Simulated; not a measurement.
# C6H12 (SMILES CCC=C(C)C): B3LYP/6-31G(d) (spherical functions)

Aim: the energy change on altering one bond length of C6H12 at B3LYP/6-31G* (spherical functions), from 2 runs. 

Program for the calculation: unnamed code.

30 further runs of the same task are left out: 30 set aside as unsound or not needed. Runs told in other sessions of the task aren't counted.

**1. The system as given**

C6H12 has 18 atoms, charge 0, and is taken as a singlet. As SMILES, `CCC=C(C)C`. The coordinates come from a PBE0-D4/def2-TZVP relaxation. This is one conformer, not always the lowest.

Some bond lengths: C1–C2 1.525 Å, C2–C3 1.493 Å, C3–C4 1.334 Å, C4–C5 1.498 Å, C4–C6 1.496 Å, C1–H7 1.093 Å, C1–H8 1.093 Å, C1–H9 1.093 Å, C2–H10 1.092 Å, C2–H11 1.097 Å, C3–H12 1.090 Å, C5–H13 1.096 Å, C5–H14 1.091 Å, C5–H15 1.096 Å, C6–H16 1.095 Å, C6–H17 1.095 Å. Some angles: C1–C2–C3 112.2°, C2–C3–C4 128.5°, C3–C4–C5 120.8°, C3–C4–C6 124.8°, C5–C4–C6 114.4°, C1–C2–H10 109.6°, C1–C2–H11 108.8°, C3–C2–H10 111.1°, C3–C2–H11 108.9°, C2–C1–H7 111.0°.

**2. A single-point energy at B3LYP/6-31G(d) (spherical functions)**

File job.yaml:

```yaml
crystal:
  periodic: [false, false, false]
  atoms:
    - {symbol: C, position_ang: [-2.230750, -1.211070, -0.510360]}
    - {symbol: C, position_ang: [-0.864800, -1.348630, 0.154700]}
    - {symbol: C, position_ang: [-0.334910, -0.036660, 0.630310]}
    - {symbol: C, position_ang: [0.760260, 0.610360, 0.229960]}
    - {symbol: C, position_ang: [1.125490, 1.937900, 0.818880]}
    - {symbol: C, position_ang: [1.715500, 0.110790, -0.807700]}
    - {symbol: H, position_ang: [-2.951700, -0.745670, 0.167130]}
    - {symbol: H, position_ang: [-2.629270, -2.185060, -0.804680]}
    - {symbol: H, position_ang: [-2.166670, -0.584650, -1.403210]}
    - {symbol: H, position_ang: [-0.167480, -1.828180, -0.535470]}
    - {symbol: H, position_ang: [-0.956770, -2.025990, 1.012780]}
    - {symbol: H, position_ang: [-0.945600, 0.450220, 1.390780]}
    - {symbol: H, position_ang: [2.114190, 1.898920, 1.289650]}
    - {symbol: H, position_ang: [0.402210, 2.260280, 1.569290]}
    - {symbol: H, position_ang: [1.181860, 2.708720, 0.042260]}
    - {symbol: H, position_ang: [2.717360, -0.008110, -0.380790]}
    - {symbol: H, position_ang: [1.810730, 0.839260, -1.620120]}
    - {symbol: H, position_ang: [1.420330, -0.842400, -1.243430]}
basis:
  gaussian:
    orbitals: 6-31G_st_-spherical.json
hamiltonian:
  xc: {name: B3LYP}
accuracy: high
output:
  orbitals: {seedname: orbitals}
```

The basis set 6-31G* is read from a file made from the Basis Set Exchange's data (not shown).

On the command line:

```console
$ dft run job.yaml --threads 1 --pin off --max-ram 3480MiB --events-out events.jsonl --progress --plain --runs-dir runs
```

What it wrote:

```text
Warning: RAYON_NUM_THREADS=1 ignored (pool sized by the plan → 1); use --threads N
Functional definition: B3LYP
  name "B3LYP"
  parameter a0 = 0.2
  parameter ax = 0.72
  parameter ac = 0.81
  exchange = (1 - a0 - ax)*slater_x + ax*b88_x + a0*exact_x
  correlation = (1 - ac)*vwn_rpa_c + ac*lyp_c
2815 factors; integrals over basis functions are off by at most 7.2e-9 eV
mean field evaluation 1: about -6407.0853 eV, gradient 6.4e1 eV
mean field evaluation 2: about -6404.3550 eV, gradient 7.1e1 eV
mean field evaluation 4: about -6417.4846 eV, gradient 2.2e0 eV
mean field evaluation 8: about -6417.8531 eV, gradient 4.1e-1 eV
mean field evaluation 16: about -6417.8535 eV, gradient 3.4e-5 eV
mean field -6417.85348881 eV, -235.8517655364 hartree, gradient 7.6e-8 eV, S^2 0.000000; 0 other end points of the search recorded, 0 dependent functions left out
reference -6417.85353219 eV, -235.8517671304 hartree; 24, 24 occupied and 84, 84 virtual orbitals, 2815 factors
Total energy: -6417.85353219 eV, -235.8517671304 hartree
```

Run time: 16 s. Hardware: 1 thread of Arm Neoverse V1, shared host; peak memory 0.46 GiB.

**3. The distorted shape**

File job.yaml:

```yaml
crystal:
  periodic: [false, false, false]
  atoms:
    - symbol: C
      position_ang: [-2.495695, -1.867055, -0.748165]
    - symbol: C
      position_ang: [-1.129745, -2.004615, -0.083105]
    - symbol: C
      position_ang: [-0.334910, -0.036660, 0.630310]
    - symbol: C
      position_ang: [0.760260, 0.610360, 0.229960]
    - symbol: C
      position_ang: [1.125490, 1.937900, 0.818880]
    - symbol: C
      position_ang: [1.715500, 0.110790, -0.807700]
    - symbol: H
      position_ang: [-3.216645, -1.401655, -0.070675]
    - symbol: H
      position_ang: [-2.894215, -2.841045, -1.042485]
    - symbol: H
      position_ang: [-2.431615, -1.240635, -1.641015]
    - symbol: H
      position_ang: [-0.432425, -2.484165, -0.773275]
    - symbol: H
      position_ang: [-1.221715, -2.681975, 0.774975]
    - symbol: H
      position_ang: [-0.945600, 0.450220, 1.390780]
    - symbol: H
      position_ang: [2.114190, 1.898920, 1.289650]
    - symbol: H
      position_ang: [0.402210, 2.260280, 1.569290]
    - symbol: H
      position_ang: [1.181860, 2.708720, 0.042260]
    - symbol: H
      position_ang: [2.717360, -0.008110, -0.380790]
    - symbol: H
      position_ang: [1.810730, 0.839260, -1.620120]
    - symbol: H
      position_ang: [1.420330, -0.842400, -1.243430]
basis:
  gaussian:
    orbitals: 6-31G_st_-spherical.json
hamiltonian:
  xc: {name: B3LYP}
accuracy: high
output: {orbitals: {seedname: orbitals}}
```

The basis set 6-31G* is read from a file made from the Basis Set Exchange's data (not shown).

On the command line:

```console
$ dft run job.yaml --threads 1 --pin off --max-ram 3480MiB --events-out events.jsonl --progress --plain --runs-dir runs
```

What it wrote:

```text
Warning: RAYON_NUM_THREADS=1 ignored (pool sized by the plan → 1); use --threads N
Functional definition: B3LYP
  name "B3LYP"
  parameter a0 = 0.2
  parameter ax = 0.72
  parameter ac = 0.81
  exchange = (1 - a0 - ax)*slater_x + ax*b88_x + a0*exact_x
  correlation = (1 - ac)*vwn_rpa_c + ac*lyp_c
2799 factors; integrals over basis functions are off by at most 1.5e-8 eV
mean field evaluation 1: about -6405.1507 eV, gradient 6.2e1 eV
mean field evaluation 2: about -6402.8690 eV, gradient 6.7e1 eV
mean field evaluation 4: about -6414.7956 eV, gradient 4.0e0 eV
mean field evaluation 8: about -6415.1894 eV, gradient 8.2e-1 eV
mean field evaluation 16: about -6415.1912 eV, gradient 1.6e-4 eV
mean field -6415.19123260 eV, -235.7539294254 hartree, gradient 7.8e-8 eV, S^2 0.000000; 0 other end points of the search recorded, 0 dependent functions left out
reference -6415.19127770 eV, -235.7539310826 hartree; 24, 24 occupied and 84, 84 virtual orbitals, 2799 factors
Total energy: -6415.19127770 eV, -235.7539310826 hartree
```

Run time: 15 s. Hardware: 1 thread of Arm Neoverse V1, shared host; peak memory 0.46 GiB.

**4. What came out**

Level: B3LYP/6-31G* (spherical functions).

```
                                                         quantity          value
                                        first shape: total energy  -235.85177 Eh
                                         first shape: HOMO energy       -6.15 eV
                                         first shape: LUMO energy        1.02 eV
                                       first shape: HOMO–LUMO gap        7.17 eV
                                    distorted shape: total energy  -235.75393 Eh
                                     distorted shape: HOMO energy       -6.36 eV
                                     distorted shape: LUMO energy       -0.13 eV
                                   distorted shape: HOMO–LUMO gap        6.22 eV
energy change with the C2–C3 bond stretched from 1.493 to 2.239 Å       2.662 eV
```

**Reading.** With the C2–C3 bond stretched from 1.493 to 2.239 Å the energy rises by 2.66 eV (61 kcal/mol). The first shape isn't relaxed at this level, so the change isn't measured from a minimum.
